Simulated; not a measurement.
System: dichloromethane, CH2Cl2, charge 0, multiplicity 1. SMILES: ClCCl

Atoms: C1, Cl2, Cl3, H4, H5. Bonds: C1-Cl2, C1-Cl3, C1-H4, C1-H5.

Optimised bond lengths (Å) and angles (degrees) at several levels: SVWN5/def2-TZVP with the program; r2SCAN/def2-TZVP with the program; wB97X-V/def2-TZVP with the program.

```json
[
 {"coordinate": "C1-Cl2", "SVWN5/def2-TZVP": "1.756", "r2SCAN/def2-TZVP": "1.774", "wB97X-V/def2-TZVP": "…"},
 {"coordinate": "C1-H4", "SVWN5/def2-TZVP": "1.097", "r2SCAN/def2-TZVP": "1.085", "wB97X-V/def2-TZVP": "…"},
 {"coordinate": "Cl2-C1-Cl3", "SVWN5/def2-TZVP": "112.9", "r2SCAN/def2-TZVP": "112.9", "wB97X-V/def2-TZVP": "…"},
 {"coordinate": "Cl2-C1-H4", "SVWN5/def2-TZVP": "108.2", "r2SCAN/def2-TZVP": "108.0", "wB97X-V/def2-TZVP": "…"},
 {"coordinate": "H4-C1-H5", "SVWN5/def2-TZVP": "111.2", "r2SCAN/def2-TZVP": "112.0", "wB97X-V/def2-TZVP": "…"}
]
```

### Question
Complete the blanks.

### Answer

- C1-Cl2, wB97X-V/def2-TZVP: 1.764
- C1-H4, wB97X-V/def2-TZVP: 1.086
- Cl2-C1-Cl3, wB97X-V/def2-TZVP: 112.5
- Cl2-C1-H4, wB97X-V/def2-TZVP: 108.3
- H4-C1-H5, wB97X-V/def2-TZVP: 111.3
